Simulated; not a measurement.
## Nudged elastic band run: AlClH5N

input.yaml

```yaml
crystal:
  periodic: [false, false, false]
  atoms:
    - { symbol: Al, position_ang: [0.058156, -0.111434, -0.112698] }
    - { symbol: H, position_ang: [0.071005, -0.675706, 1.372563] }
    - { symbol: "N", position_ang: [1.594633, -0.159199, -1.008067] }
    - { symbol: H, position_ang: [2.493344, -0.424321, -0.615676] }
    - { symbol: H, position_ang: [1.715289, 0.127839, -1.974995] }
    - { symbol: H, position_ang: [-1.264262, 0.227649, -0.912277] }
    - { symbol: Cl, position_ang: [-0.004606, 2.54744, 1.316925] }
    - { symbol: H, position_ang: [0.05134, 1.848131, 2.402226] }
basis:
  gaussian: { orbitals: def2-SVP }
hamiltonian:
  xc: b3lyp
  dispersion: d4
neb:
  order_check: false
  images: 5
  f_tol: 0.03
  max_iterations: 60
  final_atoms:
    - { symbol: Al, position_ang: [0.04475863, 0.70120354, -0.47045503] }
    - { symbol: H, position_ang: [0.1062745, -0.19696281, 2.39498057] }
    - { symbol: "N", position_ang: [1.58581575, 0.0622798, -1.05091867] }
    - { symbol: H, position_ang: [1.71939484, -0.86682037, -1.43942049] }
    - { symbol: H, position_ang: [2.46732969, 0.5675051, -1.04078324] }
    - { symbol: H, position_ang: [-1.28108542, -0.13294643, -0.55652028] }
    - { symbol: Cl, position_ang: [0.03430183, 2.68535613, 0.27230666] }
    - { symbol: H, position_ang: [0.03810917, 0.56078404, 2.35881148] }
  initial_path:
    images:
      - { positions_ang: [[0.058156, -0.111434, -0.112698], [0.071005, -0.675706, 1.372563], [1.594633, -0.159199, -1.008067], [2.493344, -0.424321, -0.615676], [1.715289, 0.127839, -1.974995], [-1.264262, 0.227649, -0.912277], [-0.004606, 2.54744, 1.316925], [0.05134, 1.848131, 2.402226]] }
      - { positions_ang: [[0.03876086, -0.07492064, -0.06970976], [0.05476581, -0.4370121, 1.5569315], [1.61353482, -0.11318475, -0.9930142], [2.36766148, -0.59749626, -0.81038256], [1.84290074, 0.38219264, -1.73886617], [-1.29619116, 0.14484358, -0.85740603], [0.03666368, 2.50282937, 1.13109987], [0.05680277, 1.57314715, 2.24934835]] }
      - { positions_ang: [[0.01936571, -0.03840729, -0.02672152], [0.03852661, -0.1983182, 1.74130001], [1.63243665, -0.0671705, -0.9779614], [2.24197897, -0.77067151, -1.00508912], [1.97051248, 0.63654629, -1.50273733], [-1.32812032, 0.06203817, -0.80253507], [0.07793336, 2.45821874, 0.94527473], [0.06226554, 1.29816331, 2.09647071]] }
      - { positions_ang: [[-2.943e-05, -0.00189393, 0.01626671], [0.02228742, 0.04037569, 1.92566851], [1.65133847, -0.02115625, -0.96290861], [2.11629645, -0.94384677, -1.19979568], [2.09812422, 0.89089993, -1.2666085], [-1.36004947, -0.02076725, -0.7476641], [0.11920304, 2.41360811, 0.7594496], [0.06772831, 1.02317946, 1.94359306]] }
      - { positions_ang: [[0.01489992, 0.23247189, -0.14597387], [0.05028311, -0.03873714, 2.08210586], [1.62949756, 0.00665577, -0.99224529], [1.98399591, -0.9181713, -1.27967062], [2.22119271, 0.78310166, -1.19133341], [-1.33372812, -0.05816031, -0.68394949], [0.09090264, 2.50419078, 0.59706862], [0.05785526, 0.86904765, 2.0819992]] }
      - { positions_ang: [[0.02982928, 0.46683772, -0.30821445], [0.0782788, -0.11784998, 2.23854322], [1.60765666, 0.03446779, -1.02158198], [1.85169537, -0.89249584, -1.35954555], [2.3442612, 0.67530338, -1.11605833], [-1.30740677, -0.09555337, -0.62023489], [0.06260224, 2.59477345, 0.43468764], [0.04798222, 0.71491585, 2.22040534]] }
      - { positions_ang: [[0.04475863, 0.70120354, -0.47045503], [0.1062745, -0.19696281, 2.39498057], [1.58581575, 0.0622798, -1.05091867], [1.71939484, -0.86682037, -1.43942049], [2.46732969, 0.5675051, -1.04078324], [-1.28108542, -0.13294643, -0.55652028], [0.03430183, 2.68535613, 0.27230666], [0.03810917, 0.56078404, 2.35881148]] }
```

Run as:

```bash
$ dft run input.yaml --threads 1 --pin off --max-ram 2048MiB --backend cpu --events-out ev --progress --plain --runs-dir out
```

Output, in part (warnings, iteration lines, the closing report on the highest movable image, with atoms numbered from 0):

```
NEB end point (image 0): max|allowed force component| = 2.154e-2 eV/Å (the criterion of neb.relax_end_points is 1.000e-2)
NEB end point (image 6): max|allowed force component| = 2.213e-2 eV/Å (the criterion of neb.relax_end_points is 1.000e-2)
NEB iter   1: max|band force component| = 6.545e0 eV/Å  barrier→ = 1.5667 eV  barrier← = 2.9099 eV  Δτ_max = 0.2000 Å  (176 SCF iters)
NEB iter   2: max|band force component| = 1.623e0 eV/Å  barrier→ = 0.4145 eV  barrier← = 1.7577 eV  Δτ_max = 0.2000 Å  (141 SCF iters)
NEB iter   3: max|band force component| = 4.052e0 eV/Å  barrier→ = 0.5450 eV  barrier← = 1.8882 eV  Δτ_max = 0.0995 Å  (137 SCF iters)
NEB iter   4: max|band force component| = 7.705e-1 eV/Å  barrier→ = 0.2612 eV  barrier← = 1.6043 eV  Δτ_max = 0.1372 Å  (130 SCF iters)
NEB iter   5: max|band force component| = 3.378e-1 eV/Å  barrier→ = 0.2405 eV  barrier← = 1.5837 eV  CI = image 2  Δτ_max = 0.1979 Å  (133 SCF iters)
NEB iter   6: max|band force component| = 5.109e-1 eV/Å  barrier→ = 0.1900 eV  barrier← = 1.5332 eV  CI = image 2  Δτ_max = 0.0998 Å  (131 SCF iters)
NEB iter   7: max|band force component| = 2.969e-1 eV/Å  barrier→ = 0.1724 eV  barrier← = 1.5155 eV  CI = image 2  Δτ_max = 0.0999 Å  (128 SCF iters)
NEB iter   8: max|band force component| = 3.526e-1 eV/Å  barrier→ = 0.1617 eV  barrier← = 1.5049 eV  CI = image 2  Δτ_max = 0.0997 Å  (129 SCF iters)
NEB iter   9: max|band force component| = 3.646e-1 eV/Å  barrier→ = 0.1565 eV  barrier← = 1.4997 eV  CI = image 2  Δτ_max = 0.1000 Å  (129 SCF iters)
NEB iter  10: max|band force component| = 2.394e-1 eV/Å  barrier→ = 0.1541 eV  barrier← = 1.4972 eV  CI = image 2  Δτ_max = 0.0998 Å  (122 SCF iters)
NEB iter  11: max|band force component| = 2.253e-1 eV/Å  barrier→ = 0.1522 eV  barrier← = 1.4953 eV  CI = image 2  Δτ_max = 0.0996 Å  (125 SCF iters)
NEB iter  12: max|band force component| = 1.761e-1 eV/Å  barrier→ = 0.1509 eV  barrier← = 1.4941 eV  CI = image 2  Δτ_max = 0.0994 Å  (124 SCF iters)
NEB iter  13: max|band force component| = 1.171e-1 eV/Å  barrier→ = 0.1505 eV  barrier← = 1.4937 eV  CI = image 2  Δτ_max = 0.1001 Å  (119 SCF iters)
NEB iter  14: max|band force component| = 1.216e-1 eV/Å  barrier→ = 0.1503 eV  barrier← = 1.4935 eV  CI = image 2  Δτ_max = 0.0500 Å  (122 SCF iters)
NEB iter  15: max|band force component| = 1.166e-1 eV/Å  barrier→ = 0.1502 eV  barrier← = 1.4934 eV  CI = image 2  Δτ_max = 0.0427 Å  (113 SCF iters)
NEB iter  16: max|band force component| = 8.229e-2 eV/Å  barrier→ = 0.1501 eV  barrier← = 1.4933 eV  CI = image 2  Δτ_max = 0.0338 Å  (117 SCF iters)
NEB iter  17: max|band force component| = 4.195e-2 eV/Å  barrier→ = 0.1501 eV  barrier← = 1.4933 eV  CI = image 2  Δτ_max = 0.0307 Å  (111 SCF iters)
NEB iter  18: max|band force component| = 2.346e-2 eV/Å  barrier→ = 0.1501 eV  barrier← = 1.4933 eV  CI = image 2  Δτ_max = 0.0000 Å  (234 SCF iters)
Total energy: -20685.78895972 eV, -760.1887229384 hartree
Atom 0 at     0.043692     0.236075    -0.072686 Å, force    -0.000532    -0.000419    -0.003487 eV/Å
Atom 1 at     0.089115    -0.216757     1.529563 Å, force     0.000311    -0.002237     0.000294 eV/Å
Atom 2 at     1.571429    -0.075207    -0.915158 Å, force    -0.000713     0.000199     0.004196 eV/Å
Atom 3 at     2.467509    -0.244331    -0.468477 Å, force    -0.000758    -0.000065    -0.003568 eV/Å
Atom 4 at     1.701233     0.028940    -1.917277 Å, force     0.000492    -0.000357     0.001541 eV/Å
Atom 5 at    -1.356454     0.268610    -0.782538 Å, force     0.001297    -0.000021     0.000543 eV/Å
Atom 6 at     0.093429     2.385429     1.344694 Å, force    -0.000510     0.005021    -0.000100 eV/Å
Atom 7 at     0.104946     0.997639     1.749879 Å, force     0.000413    -0.002120     0.000581 eV/Å
Dipole moment:     0.274677    -0.145905    -0.079017 e Å
```

The forces met the threshold. The profile has 2 maxima (images 2, 4) with wells between them (image 3): this band takes more than one step, which may be the mechanism or a detour left from its start path. Neighbouring images differ by up to 1.3 eV, so the band resolves the path poorly. A vibrational analysis at the climbing image gives one clearly imaginary mode, 548i cm⁻¹: a first-order saddle point. The orbitals stay closed-shell, which can raise the energy where a bond breaks towards radicals; this wasn't checked here.

Final band (atoms are numbered from 1 in the order of the input):

```json
{"image": "0", "path coordinate (Å)": "0.00", "energy (eV)": "0.000", "Al1–H2 (Å)": "1.59", "Cl7–H8 (Å)": "1.29", "Al1–Cl7 (Å)": "3.02"}
{"image": "1", "path coordinate (Å)": "0.67", "energy (eV)": "0.025", "Al1–H2 (Å)": "1.60", "Cl7–H8 (Å)": "1.30", "Al1–Cl7 (Å)": "3.01"}
{"image": "2", "path coordinate (Å)": "1.33", "energy (eV)": "0.150", "Al1–H2 (Å)": "1.67", "Cl7–H8 (Å)": "1.45", "Al1–Cl7 (Å)": "2.58"}
{"image": "3", "path coordinate (Å)": "2.51", "energy (eV)": "-1.185", "Al1–H2 (Å)": "2.26", "Cl7–H8 (Å)": "2.41", "Al1–Cl7 (Å)": "2.15"}
{"image": "4", "path coordinate (Å)": "3.68", "energy (eV)": "-1.031", "Al1–H2 (Å)": "2.37", "Cl7–H8 (Å)": "2.97", "Al1–Cl7 (Å)": "2.13"}
{"image": "5", "path coordinate (Å)": "4.85", "energy (eV)": "-1.195", "Al1–H2 (Å)": "2.51", "Cl7–H8 (Å)": "3.14", "Al1–Cl7 (Å)": "2.12"}
{"image": "6", "path coordinate (Å)": "6.03", "energy (eV)": "-1.343", "Al1–H2 (Å)": "3.00", "Cl7–H8 (Å)": "2.98", "Al1–Cl7 (Å)": "2.12"}
```

The run took 4.2 min on 1 thread of Arm Neoverse V1, on a shared host, peak memory 0.14 GiB.
